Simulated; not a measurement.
This script for an active-space calculation of H₃NOSi, SMILES N[Si]O with the program, Python API holds a mistake.

`cas_h3nosi.py`
```python
"""Active-space calculation on H3NOSi."""

import logging
import sys

import dft

logging.basicConfig(stream=sys.stdout, format="%(levelname)s:%(name)s:%(message)s")
logger = logging.getLogger("h3nosi")
logger.setLevel(logging.INFO)

GEOMETRY = """
N    -0.82130   -0.00760   -0.26250
Si    0.63740   -0.61580   -0.67930
O     1.48890   -0.19640    0.64190
H    -1.47740   -0.12640   -1.01390
H    -0.79990    1.04360   -0.21500
H     1.01450   -0.16120    1.48260
"""

geometry = dft.Crystal.molecule()
for line in GEOMETRY.strip().splitlines():
    symbol, *xyz = line.split()
    geometry = geometry.atom(symbol, [float(v) for v in xyz])

setup = geometry.basis(gaussian="def2-SVP").correlation(active_electrons=4, active_orbitals=5)
for method in ["sc_nevpt2"]:
    data = (setup if method is None else setup.correlation(method)).run(threads=1).report
    space = data["configurations"]
    state = space["states"][0]
    print(method or "casscf", f"total {data['free_energy_ev'] / 27.211386246:.6f} Ha, active-space state {state['energy']['hartree']:.6f} Ha, mean field {data['reference_energy_ev'] / 27.211386246:.6f} Ha")
    print("  determinants", state["n_determinants"], " natural occupations", [round(n, 3) for n in space["natural_occupations"]])
```

Output of `python cas_h3nosi.py`:
```text
Traceback (most recent call last):
  File "cas_h3nosi.py", line 26, in <module>
    setup = geometry.basis(gaussian="def2-SVP").correlation(active_electrons=4, active_orbitals=5)
            ^^^^^^^^^^^^^^
AttributeError: 'Crystal' object has no attribute 'basis'
```

What is wrong, and how is it mended?

The fault: settings are called on the crystal, without .calculation(). The correction:

```diff
--- before
+++ after
@@ -25,3 +25,3 @@
 
-setup = geometry.basis(gaussian="def2-SVP").correlation(active_electrons=4, active_orbitals=5)
+setup = geometry.calculation().basis(gaussian="def2-SVP").correlation(active_electrons=4, active_orbitals=5)
 for method in ["sc_nevpt2"]:
```

The mended script runs so:

```console
$ python cas_h3nosi.py
Warning: the results are in doubt because another end's mean lies 0.207 eV lower, and its corrected mean 0.312 eV higher
RunWarning: the results are in doubt because another end's mean lies 0.207 eV lower, and its corrected mean 0.312 eV higher
sc_nevpt2 total -420.251886 Ha, active-space state -419.856520 Ha, mean field -419.811316 Ha
  determinants 100  natural occupations [1.98, 1.918, 0.061, 0.022, 0.02]
```
(Warnings from the package without file and line.)

Total energies depend on the basis set; only differences at equal settings carry meaning. The geometry is a force-field or estimated start, not a minimum of this method, and the basis set is short of its limit. The active space starts as a window about the frontier orbitals and is then optimised, not chosen by chemistry. A lower CASSCF solution was found and passed over, so the printed active-space state isn't the lowest. Finished in 6 s on 1 thread of Arm Neoverse V2 (shared host), peak memory 0.17 GiB.

(Lines on the test bed's own set-up are left out of the output.)
